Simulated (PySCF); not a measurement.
The PySCF input:
```python
from pyscf import gto, scf, dft

mol = gto.Mole()
mol.atom = '''
    C     0.017882   -0.126888   -1.227557
    C     0.012039   -0.079027   -0.004614
    H     0.100932   -0.678824   -2.129085
    O    -0.035057    0.239289    1.190263
'''
mol.basis = 'def2-svp'
mol.charge = 0
mol.spin = 3
mol.verbose = 5
mol.build()

mf = dft.UKS(mol)
mf.xc = 'lda,vwn'
mf.kernel()
mf.analyze()
```

What does this run give for the nuclear repulsion energy, dipole moment, number of basis functions, HOMO energy?


```yaml
nuclear_repulsion_energy: 52.1364 Eh
dipole_moment: 1.44 D
number_of_basis_functions: 47
HOMO energy: -1.27 eV
```

The input sets three unpaired electrons, so the dipole moment and HOMO energy (spin-up) belong to a quartet, an excited state of the ketenyl radical HCCO. Its ground state is a doublet (`mol.spin = 1`).
